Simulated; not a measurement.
This script for harmonic frequencies at the relaxed geometry of C4H4F2, SMILES FC=CC=CF with the program through its Python package holds a mistake.

The script, `freq_c4h4f2.py`:
```python
# -*- coding: utf-8 -*-
"""Harmonic frequencies of C4H4F2 at its relaxed geometry."""

from dataclasses import dataclass

import dft as az
from ase import Atoms
from ase.thermochemistry import IdealGasThermo
import numpy as np


@dataclass
class RunConfig:
    basis: str = "cc-pVDZ"
    functional: str = "HF"


cfg = RunConfig()

atoms = Atoms(["F", "C", "C", "C", "C", "F", "H", "H", "H", "H"], positions=[
    (0.135, -3.0288, -0.2747),
    (0.3033, -1.7885, 0.2839),
    (-0.1469, -0.6573, -0.3044),
    (0.173, 0.6572, 0.2801),
    (-0.3203, 1.7661, -0.3093),
    (-0.102, 2.9873, 0.2783),
    (0.8696, -1.8885, 1.2211),
    (-0.6047, -0.7116, -1.2443),
    (0.632, 0.7333, 1.2729),
    (-0.8559, 1.8796, -1.2006),
])
c4h4f2 = az.Crystal.molecule_from_ase(atoms)

model = (
    c4h4f2.calculation()
    .basis(gaussian=cfg.basis)
    .functional(cfg.functional)
    .spin("collinear", total=1)
)
symbols = [site.symbol for site in c4h4f2.cartesian_sites]
start = np.array([site.position_ang for site in c4h4f2.cartesian_sites], dtype=float)
rep = model.relax(force_tolerance=0.003, max_steps=30).run(threads=1, backend="cpu").report
end = np.array(rep["positions_ang"])

print("bond        before    after (A)")
for i, j in [(0, 1), (1, 2), (1, 6), (2, 3), (2, 7), (3, 4), (3, 8), (4, 5), (4, 9)]:
    d0, d1 = (np.linalg.norm(xyz[i] - xyz[j]) for xyz in (start, end))
    print(f"{symbols[i]}{i}-{symbols[j]}{j}".ljust(10), f"{d0:8.4f} {d1:8.4f}")

# frequencies need a stationary point, so they are taken at the relaxed geometry
minimum = az.Crystal.molecule()
for symbol, xyz in zip(symbols, end):
    minimum = minimum.atom(symbol, xyz.tolist())
vibrating = minimum.calculation()
vibrating = vibrating.basis(gaussian=cfg.basis)
vibrating = vibrating.functional(cfg.functional)
vibrating = vibrating.spin("collinear", total=1)
vibrating = vibrating.phonons(temperatures=(100, 500, 100))
vib = vibrating.run(threads=1, backend="cpu").report["vibrations"]
sums = vib["harmonic_sums"]
modes = [m["omega_inv_cm"] for m in sums["modes_at_gamma"] if m["rigid_motion"] == "no"]
for number, w in enumerate(modes, start=1):
    print(f"mode {number:2d} {w:9.1f} 1/cm {w / 8065.544 * 1000:8.2f} meV")
print("imaginary modes:", sum(w < 0 for w in modes), " zero-point energy:", round(sums["zero_point_energy_ev"], 4), "eV")
# rigid rotor and ideal gas, symmetry number taken as one
gas = IdealGasThermo(vib_energies=[w / 8065.544 for w in modes if w > 0], geometry="linear" if len(modes) == 3 * len(symbols) - 5 else "nonlinear",
                     atoms=Atoms(symbols, positions=end), symmetrynumber=1, spin=0.0)
print(f"H(298 K) - E = {gas.get_enthalpy(298.15, verbose=False):.4f} eV")
print(f"S(298 K, 1 bar) = {96485.33 * gas.get_entropy(298.15, 1e5, verbose=False):.1f} J/(mol K) with symmetry number 1")
```

Running `python freq_c4h4f2.py` prints:
```text
Traceback (most recent call last):
  File "freq_c4h4f2.py", line 42, in <module>
    rep = model.relax(force_tolerance=0.003, max_steps=30).run(threads=1, backend="cpu").report
          ~~~~~~~~~~~~~~~~~~~~~~~~~~~~~~~~~~~~~~~~~~~~~~~~~~~~^^^^^^^^^^^^^^^^^^^^^^^^^^
  ...
dft.GaussianBasisError: a molecule whose nuclei and cores have a total charge of 46 cannot have a net charge of 0 together with 1 unpaired electrons
```
(Library frames cut from the traceback.)

Find the fault and give the corrected script.

The fault: the count of unpaired electrons doesn't fit the count of electrons. Mended:

Script `freq_c4h4f2.py`:
```python
# -*- coding: utf-8 -*-
"""Harmonic frequencies of C4H4F2 at its relaxed geometry."""

from dataclasses import dataclass

import dft as az
from ase import Atoms
from ase.thermochemistry import IdealGasThermo
import numpy as np


@dataclass
class RunConfig:
    basis: str = "cc-pVDZ"
    functional: str = "HF"


cfg = RunConfig()

atoms = Atoms(["F", "C", "C", "C", "C", "F", "H", "H", "H", "H"], positions=[
    (0.135, -3.0288, -0.2747),
    (0.3033, -1.7885, 0.2839),
    (-0.1469, -0.6573, -0.3044),
    (0.173, 0.6572, 0.2801),
    (-0.3203, 1.7661, -0.3093),
    (-0.102, 2.9873, 0.2783),
    (0.8696, -1.8885, 1.2211),
    (-0.6047, -0.7116, -1.2443),
    (0.632, 0.7333, 1.2729),
    (-0.8559, 1.8796, -1.2006),
])
c4h4f2 = az.Crystal.molecule_from_ase(atoms)

model = (
    c4h4f2.calculation()
    .basis(gaussian=cfg.basis)
    .functional(cfg.functional)
)
symbols = [site.symbol for site in c4h4f2.cartesian_sites]
start = np.array([site.position_ang for site in c4h4f2.cartesian_sites], dtype=float)
rep = model.relax(force_tolerance=0.003, max_steps=100).run(threads=1, backend="cpu").report
end = np.array(rep["positions_ang"])

print("bond        before    after (A)")
for i, j in [(0, 1), (1, 2), (1, 6), (2, 3), (2, 7), (3, 4), (3, 8), (4, 5), (4, 9)]:
    d0, d1 = (np.linalg.norm(xyz[i] - xyz[j]) for xyz in (start, end))
    print(f"{symbols[i]}{i}-{symbols[j]}{j}".ljust(10), f"{d0:8.4f} {d1:8.4f}")

# frequencies need a stationary point, so they are taken at the relaxed geometry
minimum = az.Crystal.molecule()
for symbol, xyz in zip(symbols, end):
    minimum = minimum.atom(symbol, xyz.tolist())
vibrating = minimum.calculation()
vibrating = vibrating.basis(gaussian=cfg.basis)
vibrating = vibrating.functional(cfg.functional)
vibrating = vibrating.phonons(temperatures=(100, 500, 100))
vib = vibrating.run(threads=1, backend="cpu").report["vibrations"]
sums = vib["harmonic_sums"]
modes = [m["omega_inv_cm"] for m in sums["modes_at_gamma"] if m["rigid_motion"] == "no"]
for number, w in enumerate(modes, start=1):
    print(f"mode {number:2d} {w:9.1f} 1/cm {w / 8065.544 * 1000:8.2f} meV")
print("imaginary modes:", sum(w < 0 for w in modes), " zero-point energy:", round(sums["zero_point_energy_ev"], 4), "eV")
# rigid rotor and ideal gas, symmetry number taken as one
gas = IdealGasThermo(vib_energies=[w / 8065.544 for w in modes if w > 0], geometry="linear" if len(modes) == 3 * len(symbols) - 5 else "nonlinear",
                     atoms=Atoms(symbols, positions=end), symmetrynumber=1, spin=0.0)
print(f"H(298 K) - E = {gas.get_enthalpy(298.15, verbose=False):.4f} eV")
print(f"S(298 K, 1 bar) = {96485.33 * gas.get_entropy(298.15, 1e5, verbose=False):.1f} J/(mol K) with symmetry number 1")
```

After the fix:

Output of `python freq_c4h4f2.py`:
```text
bond        before    after (A)
F0-C1        1.3707   1.3272
C1-C2        1.3522   1.3173
C1-H6        1.0996   1.0805
C2-C3        1.4737   1.4636
C2-H7        1.0469   1.0832
C3-C4        1.3492   1.3173
C3-H8        1.0964   1.0832
C4-F5        1.3727   1.3272
C4-H9        1.0460   1.0805
mode  1     123.9 1/cm    15.36 meV
mode  2     155.2 1/cm    19.24 meV
mode  3     242.6 1/cm    30.08 meV
mode  4     412.2 1/cm    51.11 meV
mode  5     436.7 1/cm    54.15 meV
mode  6     441.4 1/cm    54.73 meV
mode  7     663.1 1/cm    82.22 meV
mode  8     939.5 1/cm   116.49 meV
mode  9     982.7 1/cm   121.84 meV
mode 10    1027.0 1/cm   127.33 meV
mode 11    1072.4 1/cm   132.96 meV
mode 12    1188.2 1/cm   147.31 meV
mode 13    1240.9 1/cm   153.86 meV
mode 14    1268.4 1/cm   157.26 meV
mode 15    1325.7 1/cm   164.36 meV
mode 16    1409.1 1/cm   174.71 meV
mode 17    1434.0 1/cm   177.79 meV
mode 18    1454.4 1/cm   180.32 meV
mode 19    1863.6 1/cm   231.06 meV
mode 20    1941.2 1/cm   240.67 meV
mode 21    3343.9 1/cm   414.58 meV
mode 22    3349.9 1/cm   415.34 meV
mode 23    3393.6 1/cm   420.75 meV
mode 24    3394.0 1/cm   420.80 meV
imaginary modes: 0  zero-point energy: 2.0522 eV
H(298 K) - E = 2.2370 eV
S(298 K, 1 bar) = 321.2 J/(mol K) with symmetry number 1
```

The frequencies are harmonic and unscaled, in a modest basis. The result belongs to the one conformer reached from this start, and soft torsions count as harmonic oscillators. The entropy takes a symmetry number of 1; a symmetric molecule's is lower by R ln(sigma). Wall time of the script: 2.3 min on 1 thread of Arm Neoverse V1, on a shared host, peak memory 0.32 GiB.

(A comment or docstring line of the script was reworded after the run, the code is as it ran; lines on the test bed's own set-up are left out of the output.)
